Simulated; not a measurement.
## A rate constant, worked out

An elementary step of CH5FSi, closed shell (CH₅FSi ([CH3][SiH2][F]) → CH₄Si ([CH2][SiH2]) + HF; Si–F, C–H broken or loosened, F–H formed or tightened). The start structure is the reactant molecule, and the electronic barrier above it is 3.771 eV by CCSD(T) at an estimated basis limit (MP2 extrapolated from triple and quadruple zeta, plus CCSD(T) − MP2 in triple zeta). Program: an electronic-structure code. Basis: def2-TZVPP and def2-QZVPP. Cores are frozen in the correlated methods. Extrapolation: Hartree–Fock as exp(−7.88 √X), correlation as X^−2.97. Harmonic wavenumbers at PBE0-D4/def2-TZVP, in cm⁻¹:

Start: 160, 244, 501, 683, 732, 766, 864, 880, 953, 972, 1281, 1443, 1448, 2230, 2232, 3051, 3134, 3144.

Saddle: 313i, 247, 314, 473, 637, 653, 725, 840, 915, 964, 989, 1015, 1378, 2268, 2289, 2369, 3159, 3248.

Task: Work out the transition-state-theory rate constant at 600 K from these numbers alone (harmonic vibrations; rotation, path degeneracy and anharmonicity left out), and the Wigner tunnelling factor. Use 1 cm⁻¹ = 1.2398 × 10⁻⁴ eV and k_B = 8.617 × 10⁻⁵ eV/K.

Result: Zero-point energies, half the sums: start 24718/2 cm⁻¹ = 1.5323 eV; saddle, real modes only, 22483/2 cm⁻¹ = 1.3938 eV.
Barrier with zero-point energy: 3.771 + 1.3938 − 1.5323 = 3.6325 eV.
k_BT = 0.05170 eV, so the barrier is 70.26 k_BT.
Vibrational partition functions from the zero-point level, ln q = −Σ ln(1 − exp(−hν/k_BT)): start 3.491, saddle 3.108.
k = (k_BT/h) exp(ln q‡ − ln q) exp(−E0/k_BT), with log₁₀(k_BT/h in s⁻¹) = 13.10: log₁₀ k = 13.10 + (-0.383 − 70.26)/2.3026 = -17.58, so k ≈ 3 × 10^(-18) s⁻¹.
Wigner factor: 1 + (hν‡/k_BT)²/24 = 1 + (0.75)²/24 = 1.02. A change of 1 kcal/mol (0.043 eV) in the barrier would change k by a factor of 2.3 at this temperature.

The T1 diagnostic stays at or below 0.016. The restricted Hartree–Fock reference is unstable towards an unrestricted one at one or more of these structures.

Labels in which every atom is bracketed show which atoms are joined, not bond orders.

For scale, one of the runs: CCSD(T)/def2-TZVPP, 174 basis functions, launched by `dft run in.yaml --threads 2 --pin off --events-out ev --progress --plain --max-ram 4352MiB`. Time: 11 s of wall clock on 2 CPU threads of an Intel Xeon 6975P-C; the host was shared. Peak host memory: 1.7 GiB.
